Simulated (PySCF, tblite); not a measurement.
Complex of carbon dioxide and 3 × ammonia

A gas-phase complex of carbon dioxide and 3 × ammonia; neutral, singlet. The structure comes from a short search (6 tight-binding starts) and was relaxed by PBE0-D3(BJ)/def2-SVPD; another way of binding may lie lower. No frequency run checks that it is a minimum.

| part | name | SMILES | atoms | charge | multiplicity |
| --- | --- | --- | --- | --- | --- |
| 1 | carbon dioxide | O=C=O | 1–3 | 0 | 1 |
| 2 | ammonia | N | 4–7 | 0 | 1 |
| 3 | ammonia | N | 8–11 | 0 | 1 |
| 4 | ammonia | N | 12–15 | 0 | 1 |

```
atom  part   x (Å)   y (Å)   z (Å)
  O1     1  -0.650  -0.980  -0.063
  C2     1   0.233  -0.352   0.352
  O3     1   1.090   0.284   0.805
  N4     2   0.522   1.259  -2.745
  H5     2  -0.479   1.121  -2.832
  H6     2   0.907   0.456  -2.240
  H7     2   0.668   2.087  -2.176
  N8     3   2.645  -0.067  -4.593
  H9     3   2.344  -0.435  -5.491
 H10     3   1.926   0.584  -4.263
 H11     3   3.492   0.468  -4.760
 N12     4   2.038  -1.347  -1.833
 H13     4   2.390  -1.118  -2.771
 H14     4   2.843  -1.427  -1.219
 H15     4   1.610  -2.267  -1.887
```

```
 contact  kind (by geometry)  distance (Å)  angle (°)
H13···N8       hydrogen bond         2.119        160
H6···N12       hydrogen bond         2.167        160
H10···N4       hydrogen bond         2.175        151
```

Interaction energies are complex less parts, with the parts frozen as they stand in it; counterpoise-corrected, in kcal/mol (PySCF).

(1) How strongly do the parts interact, level by level?

(2) What holds them together? Decompose the wB97M-D3(BJ)/def2-SVPD energy: frozen parts, their antisymmetrised product, then relaxation.

The orbital term holds the superposition error of 3.3 kcal/mol.

(3) Are the pair energies additive?

The parts were also relaxed and run alone, at the levels used for the complex: shieldings by PBE0/pcSseg-1; core levels by delta-SCF with SCAN, pcX-2 on the ionised atom and pcseg-1 elsewhere, spin-free X2C.

(4) How do these values change when the complex forms?

## Answers

(1) 
| level | interaction | superposition error removed |
| --- | --- | --- |
| wB97M-D3(BJ)/def2-SVPD | -14.12 | -3.26 |
| PBE0-D3(BJ)/def2-SVPD | -14.77 | -3.12 |

(2) electrostatic -23.4, Pauli repulsion +22.0, orbital relaxation -11.8, dispersion correction -4.2 kcal/mol, which sum to the value before the counterpoise correction; the Pauli term holds the exchange-correlation of the frozen density too. Of the attraction, 59 % is electrostatic, 30 % is orbital relaxation, 11 % is dispersion correction.

(3) The pairs sum to -12.68 kcal/mol (1–2 -0.4, 1–3 -0.2, 1–4 -2.9, 2–3 -3.1, 2–4 -3.1, 3–4 -3.1); the rest of -1.44 is a many-body strengthening.

(4) 
| property | alone | in the complex | change |
| --- | --- | --- | --- |
| N12–H13 bond (Å) | 1.016 | 1.027 | +0.011 |
| shielding of H13 (ppm) | 31.64 | 27.02 | -4.62 |
| shielding of N8 (ppm) | 266.6 | 253.4 | -13.2 |
| shielding of H6 (ppm) | 31.64 | 27.81 | -3.83 |
| shielding of N12 (ppm) | 266.6 | 249.0 | -17.6 |
| N4 1s core level (eV) | 405.54 | 404.82 | -0.72 |
| N8 1s core level (eV) | 405.54 | 404.84 | -0.70 |
| N12 1s core level (eV) | 405.54 | 404.78 | -0.76 |

Cost: 5 timed runs behind this (inputs of 15 atoms) took 17 s to 3.3 min of wall time each (median 31 s), on one thread of Arm Neoverse V1. For example: PBE0/pcSseg-1 NMR shielding in PySCF, 17 s. The hosts were shared with other jobs, which can slow a run.
